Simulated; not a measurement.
Job for the program: R-CCSD(T)/def2-TZVPPD on H2S (SMILES S) with ghost functions, monomers drawn apart or pushed together. Files ending in .json are basis or fitting sets from the Basis Set Exchange.

Input:
```yaml
crystal:
  periodic: [false, false, false]
  atoms:
    - {symbol: S, position_ang: [-0.28019333, 0.37876062, 0.35636734]}
    - {symbol: H, position_ang: [-0.42542070, -0.95568377, 0.34686382]}
    - {symbol: H, position_ang: [1.00566485, 0.29105727, 0.73162682]}
basis:
  gaussian:
    orbitals: def2-TZVPPD.json
    ghost_atoms:
      - {symbol: As, position_ang: [0.10656308, -1.40665145, 6.88900433]}
      - {symbol: H, position_ang: [-1.36284776, -1.64851732, 6.57058929]}
      - {symbol: H, position_ang: [-0.10064389, 0.09800857, 6.99423836]}
      - {symbol: H, position_ang: [-0.12015288, -1.60732291, 8.38653455]}
magnetization: {spin_polarized: false}
correlation: {method: ccsd_t, electrons: outside_noble_gas}
scf: {lower_state_search: off}
```

### Question
Give the final energy of this run.

### Answer
-398.9334 hartree (reference determinant -398.7085, T1 diagnostic 0.010).

### Question
How many basis functions does it have, and what does it roughly cost on one machine?

### Answer
190 functions; about 22 core-seconds (a rough figure).
